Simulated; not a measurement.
Program: an electronic-structure code.

The input (input.yaml):

```yaml
crystal:
  periodic: [false, false, false]
  atoms:
    - { symbol: H, position_ang: [0.0154, 0.0299, 0.0069] }
    - { symbol: Cl, position_ang: [1.4967, -0.6416, -0.6359] }
    - { symbol: Cl, position_ang: [0.1654, 0.1299, 0.0069] }
magnetization:
  spin_polarized: true
  initial_magnetization: 1
basis:
  gaussian: { orbitals: def2-SVPD }
hamiltonian:
  xc: pbe
md:
  timestep: 0.5
  n_steps: 25
  ensemble: nve
  temperature: 600.0
  initial_velocities: maxwell_boltzmann
  seed: 609934
```

Command:

```bash
$ dft run input.yaml --threads 1 --pin off --max-ram 2048MiB --backend cpu --events-out ev --progress --plain --runs-dir out
```

**Question.** What happens when this is run, and what is wrong with the input?

**Answer.** The last atom was typed 0.18 Å from the first. The program accepted the input, but its numbers aren't properties of this system. The run was cut off at its time limit.

```
md step     0: t =     0.00 fs  T =   600.0 K  F+E_penalty+E_count = -24503.88188539 eV  E_kin = 0.077556 eV  conserved = -24503.80432939 eV  (28 SCF iters)
md step     1: t =     0.50 fs  T = 62502040.2 K  F+E_penalty+E_count = -25036.43955456 eV  E_kin = 8079.013652 eV  conserved = -16957.42590247 eV  (87 SCF iters)
md step     2: t =     1.00 fs  T = 62494083.1 K  F+E_penalty+E_count = -25035.38453612 eV  E_kin = 8077.985112 eV  conserved = -16957.39942455 eV  (26 SCF iters)
md step     3: t =     1.50 fs  T = 62489991.9 K  F+E_penalty+E_count = -25034.83881698 eV  E_kin = 8077.456290 eV  conserved = -16957.38252682 eV  (26 SCF iters)
md step     4: t =     2.00 fs  T = 62491228.0 K  F+E_penalty+E_count = -25035.00387880 eV  E_kin = 8077.616070 eV  conserved = -16957.38780872 eV  (26 SCF iters)
md step     5: t =     2.50 fs  T = 62497332.3 K  F+E_penalty+E_count = -25035.81702294 eV  E_kin = 8078.405108 eV  conserved = -16957.41191484 eV  (27 SCF iters)
md step     6: t =     3.00 fs  T = 62506190.0 K  F+E_penalty+E_count = -25036.99055508 eV  E_kin = 8079.550057 eV  conserved = -16957.44049807 eV  (27 SCF iters)
md step     7: t =     3.50 fs  T = 62515220.2 K  F+E_penalty+E_count = -25038.17788716 eV  E_kin = 8080.717292 eV  conserved = -16957.46059504 eV  (28 SCF iters)
md step     8: t =     4.00 fs  T = 62522504.7 K  F+E_penalty+E_count = -25039.12710807 eV  E_kin = 8081.658893 eV  conserved = -16957.46821478 eV  (28 SCF iters)
md step     9: t =     4.50 fs  T = 62527216.1 K  F+E_penalty+E_count = -25039.73418958 eV  E_kin = 8082.267881 eV  conserved = -16957.46630874 eV  (28 SCF iters)
md step    10: t =     5.00 fs  T = 62529409.8 K  F+E_penalty+E_count = -25040.01160476 eV  E_kin = 8082.551450 eV  conserved = -16957.46015454 eV  (28 SCF iters)
md step    11: t =     5.50 fs  T = 62529583.9 K  F+E_penalty+E_count = -25040.02761629 eV  E_kin = 8082.573953 eV  conserved = -16957.45366308 eV  (28 SCF iters)
md step    12: t =     6.00 fs  T = 62528322.8 K  F+E_penalty+E_count = -25039.85922586 eV  E_kin = 8082.410937 eV  conserved = -16957.44828851 eV  (30 SCF iters)
md step    13: t =     6.50 fs  T = 62526132.7 K  F+E_penalty+E_count = -25039.57184624 eV  E_kin = 8082.127840 eV  conserved = -16957.44400597 eV  (32 SCF iters)
md step    14: t =     7.00 fs  T = 62523469.3 K  F+E_penalty+E_count = -25039.21841621 eV  E_kin = 8081.783579 eV  conserved = -16957.43483713 eV  (384 SCF iters)
md step    15: t =     7.50 fs  T = 62520849.7 K  F+E_penalty+E_count = -25038.87998421 eV  E_kin = 8081.444968 eV  conserved = -16957.43501660 eV  (230 SCF iters)
md step    16: t =     8.00 fs  T = 62518551.9 K  F+E_penalty+E_count = -25038.58302129 eV  E_kin = 8081.147958 eV  conserved = -16957.43506362 eV  (134 SCF iters)
md step    17: t =     8.50 fs  T = 62516567.6 K  F+E_penalty+E_count = -25038.32654078 eV  E_kin = 8080.891460 eV  conserved = -16957.43508039 eV  (154 SCF iters)
md step    18: t =     9.00 fs  T = 62514890.8 K  F+E_penalty+E_count = -25038.10998069 eV  E_kin = 8080.674722 eV  conserved = -16957.43525869 eV  (102 SCF iters)
Error: SIGTERM received: run cancelled behind 446 evaluations of the mean field
```

Time and hardware: the PBE/def2-SVPD dynamics run behind this (3 atoms in its input) was stopped at its time limit after 90 s of wall time on one thread of Intel Xeon Platinum 8488C (Sapphire Rapids), with a peak memory of 0.13 GiB. The host was shared, and the program was a development build.
